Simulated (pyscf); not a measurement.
HO–SiH₂–C(F)(F)–F + H atom (H•) → F–C(F)(F)–SiH₃ + hydroxyl (OH•) (substitution at Si; doublet surface; O–Si broken, H–Si formed). Structures and frequencies: ωB97X-D3(BJ)/def2-SVP in PySCF. Energies in kcal/mol from the separated reactants.

| level | barrier | reaction energy |
|---|---|---|
| ωB97X-D3(BJ)/def2-TZVP | 28.4 | +31.6 |
| r²SCAN/def2-TZVP | 26.0 | +31.4 |
| B3LYP-D3(BJ)/def2-TZVP | 25.1 | +29.3 |
| PBE0-D3(BJ)/def2-TZVP | ___ | ___ |
| M06-2X/def2-TZVP | 32.3 | +35.4 |
| HF/def2-TZVP | ___ | +19.2 |

Problem. Complete the blanks.

Solution. 
- PBE0-D3(BJ)/def2-TZVP, barrier: 27.8
- PBE0-D3(BJ)/def2-TZVP, reaction energy: +31.9
- HF/def2-TZVP, barrier: 23.5

At every level here but HF the saddle lies under the separated products, which points to a path from their complex (located at ωB97X-D3(BJ) alone), and parting the products costs more than the saddle. Abstraction by the radical was not located in this set and often lies lower. One saddle was located; it need not be the lowest between these sides. The angle at the attacked Si is 59° (front-side attack). Left out: the spin-orbit lowering of OH.
